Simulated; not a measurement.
We consider wurtzite ZnSe (metastable phase), described by rVV10 (PAW).

Run with plane-wave cutoff 520 eV, 12×12×6 k mesh (along the axes of the cell as run), Fermi–Dirac smearing 0.01 eV, scalar-relativistic PAW data made under PBE.

The cell is scaled about its equilibrium volume:

Shape and atoms are relaxed at each volume.

| V (Å³/atom) | P (GPa) | direct gap at Γ (eV) | c (Å) | a (Å) |
|---|---|---|---|---|
| 22.844 | 2.55 | 1.042 | 6.595 | 4.000 |
| 23.320 | 1.21 | 0.958 | 6.637 | 4.028 |
| 23.795 | 0.00 | 0.876 | 6.679 | 4.056 |
| 24.271 | -1.07 | 0.795 | 6.724 | 4.083 |
| 24.747 | -2.04 | 0.722 | 6.762 | 4.111 |

A straight line through the gaps at Γ against ln V gives a volume deformation potential dE_g(Γ)/d ln V of -4.0 eV: the gap at Γ widens under compression.

Note: the volume lies 6 % above that of the published cell; the bulk modulus comes from volumes at which shape and atoms were relaxed.

Spin–orbit coupling is not included.
